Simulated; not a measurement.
Input (PBE0/STO-3G):

Input:
```yaml
crystal:
  periodic: [false, false, false]
  atoms:
    - {symbol: C, position_ang: [-0.00558322, 1.06374512, -0.38603103]}
    - {symbol: C, position_ang: [0.00619137, -1.03716485, -0.05773859]}
    - {symbol: C, position_ang: [-1.06341923, 0.06866804, 0.11781767]}
    - {symbol: C, position_ang: [1.06212711, 0.08115274, 0.12147835]}
    - {symbol: H, position_ang: [-0.01226405, 2.06753296, 0.06973792]}
    - {symbol: H, position_ang: [0.01023035, -1.42530440, -1.07919593]}
    - {symbol: H, position_ang: [0.00987292, -1.87345395, 0.65675121]}
    - {symbol: H, position_ang: [-1.32708106, 0.11676990, 1.20906634]}
    - {symbol: H, position_ang: [-2.01630986, -0.04998724, -0.42504701]}
    - {symbol: H, position_ang: [1.32144553, 0.13232640, 1.21362771]}
    - {symbol: H, position_ang: [2.01820998, -0.02628991, -0.41809864]}
basis:
  gaussian:
    orbitals: STO-3G
hamiltonian:
  xc: {name: PBE0}
total_charge: -1
```

Output:

```
WARN dft: RAYON_NUM_THREADS=4 ignored (pool sized by the plan → 4); use --threads N
Functional definition: PBE0
integrals: 0.01 GiB planned
380 factors; integrals over basis functions are off by at most 5.4e-5 eV
mean field: 0.09 GiB planned
mean field evaluation 1: about -4197.4714 eV, gradient 2.4e1 eV
mean field evaluation 2: about -4197.7795 eV, gradient 2.3e1 eV
mean field evaluation 4: about -4199.3235 eV, gradient 6.7e-1 eV
mean field evaluation 8: about -4199.2964 eV, gradient 5.7e-3 eV
mean field -4199.29644539 eV, -154.3212979827 hartree, gradient 4.2e-5 eV, S^2 0.000000; 0 other end points of the search recorded, 0 dependent functions left out
reference -4199.29646076 eV, -154.3212985477 hartree; 16, 16 occupied and 11, 11 virtual orbitals, 380 factors
Total energy: -4199.29646076 eV, -154.3212985477 hartree
```
